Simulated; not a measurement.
Born–Oppenheimer molecular dynamics of C2H4F2N2 (10 atoms, charge 0, multiplicity 1). It starts from a relaxed structure.

Theory: UKS PBE-D4/STO-3G.

```yaml
ensemble: NVT, Nosé–Hoover chain
time_step: 0.5 fs
steps_asked: 233
set_temperature: 200 K
thermostat: time constant 50 fs, chain length 1
seed: 769859
```

Frames 2.5 fs apart, positions in Å.

Velocities at 30.0 fs (Å/ps):

```
F -2.40 2.09 1.61
C -0.33 -2.43 0.07
F -0.68 2.03 -0.60
N 4.10 -2.55 -3.17
C -0.99 1.04 4.01
N -0.16 -0.27 -1.05
H 1.77 -1.06 -8.09
H 15.22 -18.76 11.82
H 7.54 7.58 3.52
H -5.54 -9.66 -16.09
```

```xyz
10
Properties=species:S:1:pos:R:3 time_fs=30.0 energy_less_start_eV=0.096 T=121
F 0.639 -2.041 0.319
C 0.725 -0.738 -0.201
F 1.851 -0.750 -1.011
N -0.599 -0.199 -0.940
C -0.773 0.753 0.239
N 0.552 0.355 0.934
H -1.348 -0.958 -0.785
H -1.615 0.551 0.942
H -0.824 1.825 -0.049
H 1.255 1.146 0.766
10
Properties=species:S:1:pos:R:3 time_fs=32.5 energy_less_start_eV=0.076 T=144
F 0.633 -2.036 0.324
C 0.723 -0.746 -0.201
F 1.850 -0.744 -1.012
N -0.588 -0.206 -0.948
C -0.774 0.757 0.251
N 0.552 0.353 0.931
H -1.341 -0.967 -0.809
H -1.587 0.501 0.967
H -0.807 1.843 -0.045
H 1.251 1.127 0.716
10
Properties=species:S:1:pos:R:3 time_fs=35.0 energy_less_start_eV=0.078 T=147
F 0.626 -2.030 0.328
C 0.719 -0.754 -0.201
F 1.848 -0.737 -1.014
N -0.577 -0.213 -0.955
C -0.773 0.763 0.264
N 0.551 0.349 0.929
H -1.326 -0.985 -0.837
H -1.583 0.459 0.976
H -0.803 1.841 -0.040
H 1.266 1.119 0.649
10
Properties=species:S:1:pos:R:3 time_fs=37.5 energy_less_start_eV=0.091 T=140
F 0.618 -2.025 0.334
C 0.713 -0.761 -0.203
F 1.847 -0.728 -1.016
N -0.566 -0.219 -0.961
C -0.770 0.765 0.277
N 0.556 0.346 0.926
H -1.306 -1.003 -0.865
H -1.596 0.440 0.962
H -0.820 1.825 -0.030
H 1.273 1.097 0.585
10
Properties=species:S:1:pos:R:3 time_fs=40.0 energy_less_start_eV=0.093 T=143
F 0.609 -2.023 0.341
C 0.706 -0.766 -0.206
F 1.846 -0.718 -1.017
N -0.557 -0.222 -0.964
C -0.766 0.760 0.286
N 0.565 0.345 0.924
H -1.285 -1.016 -0.887
H -1.616 0.447 0.930
H -0.854 1.823 -0.020
H 1.262 1.062 0.536
10
Properties=species:S:1:pos:R:3 time_fs=42.5 energy_less_start_eV=0.113 T=128
F 0.600 -2.023 0.348
C 0.699 -0.770 -0.210
F 1.844 -0.708 -1.017
N -0.548 -0.222 -0.966
C -0.763 0.748 0.290
N 0.578 0.344 0.922
H -1.271 -1.022 -0.902
H -1.645 0.464 0.902
H -0.891 1.827 -0.010
H 1.260 1.048 0.497
10
Properties=species:S:1:pos:R:3 time_fs=45.0 energy_less_start_eV=0.118 T=128
F 0.591 -2.026 0.356
C 0.695 -0.771 -0.215
F 1.842 -0.697 -1.016
N -0.542 -0.218 -0.966
C -0.763 0.734 0.286
N 0.594 0.343 0.920
H -1.268 -1.018 -0.911
H -1.672 0.471 0.891
H -0.912 1.809 0.000
H 1.272 1.068 0.468
10
Properties=species:S:1:pos:R:3 time_fs=47.5 energy_less_start_eV=0.101 T=150
F 0.581 -2.031 0.363
C 0.694 -0.771 -0.220
F 1.840 -0.687 -1.014
N -0.539 -0.213 -0.964
C -0.766 0.718 0.277
N 0.611 0.345 0.918
H -1.274 -1.002 -0.917
H -1.672 0.459 0.890
H -0.908 1.780 0.004
H 1.272 1.091 0.464
10
Properties=species:S:1:pos:R:3 time_fs=50.0 energy_less_start_eV=0.080 T=177
F 0.572 -2.036 0.369
C 0.697 -0.771 -0.223
F 1.837 -0.678 -1.011
N -0.539 -0.206 -0.961
C -0.772 0.700 0.266
N 0.628 0.348 0.914
H -1.286 -0.979 -0.924
H -1.643 0.425 0.900
H -0.884 1.769 -0.007
H 1.257 1.105 0.482
10
Properties=species:S:1:pos:R:3 time_fs=52.5 energy_less_start_eV=0.118 T=147
F 0.562 -2.041 0.374
C 0.704 -0.771 -0.223
F 1.835 -0.670 -1.009
N -0.542 -0.199 -0.958
C -0.776 0.683 0.255
N 0.641 0.352 0.910
H -1.303 -0.957 -0.935
H -1.607 0.375 0.924
H -0.857 1.770 -0.026
H 1.251 1.131 0.499
10
Properties=species:S:1:pos:R:3 time_fs=55.0 energy_less_start_eV=0.182 T=90
F 0.554 -2.045 0.378
C 0.713 -0.772 -0.220
F 1.834 -0.664 -1.007
N -0.546 -0.194 -0.956
C -0.775 0.672 0.247
N 0.648 0.355 0.905
H -1.318 -0.944 -0.954
H -1.578 0.325 0.954
H -0.845 1.754 -0.035
H 1.263 1.165 0.503
10
Properties=species:S:1:pos:R:3 time_fs=57.5 energy_less_start_eV=0.209 T=68
F 0.546 -2.046 0.378
C 0.721 -0.773 -0.215
F 1.835 -0.660 -1.006
N -0.551 -0.193 -0.957
C -0.770 0.665 0.246
N 0.650 0.360 0.900
H -1.326 -0.938 -0.978
H -1.547 0.296 0.969
H -0.862 1.730 -0.028
H 1.271 1.170 0.503
```

Of the whole run (116 fs, mean temperature of the second half 173 K): The conserved energy stayed within 0.093 meV per atom of its start (net change 0.093 meV per atom), so the integration is sound. The mean temperature of the second half is 13 % below the set value. A run of 0.12 ps of so small a system gives no equilibrium averages. Limits of this set-up: minimal basis.

The run took 9.3 min on 1 thread of Arm Neoverse V2, with other jobs on the host, peak memory 0.11 GiB.
